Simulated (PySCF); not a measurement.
Caution: the restricted solution is unstable towards spin-unrestricted or complex orbitals, so a lower solution exists and this singlet may not be the ground state. This singlet is an excited state, 1.28 eV above the relaxed triplet at the level frozen-core fic-MRCISD+Q@CASSCF(2e,2o)/cc-pVTZ.

Cartesian coordinates (Å):
```xyz
2

S      0.6854     0.0000     0.0000
H     -0.6854     0.0000     0.0000
```
Charge +1, spin multiplicity 1.

Predict the total energy, LUMO, HOMO–LUMO gap and HOMO from PBE-D3(BJ)/def2-TZVP // B3LYP-D3(BJ)/def2-TZVP (PySCF).


```
Item                 Result
-------------  ------------
total energy   -398.1265 Ha
LUMO              -16.73 eV
HOMO–LUMO gap      -1.08 eV
HOMO              -15.65 eV
```

The gap is negative because the closed-shell singlet of SH⁺ puts two electrons in one of two equivalent π orbitals and leaves the other empty. This breaks the cylindrical symmetry, and with PBE the empty π orbital lies below the filled one (a non-aufbau occupation), so the gap is not an excitation energy.
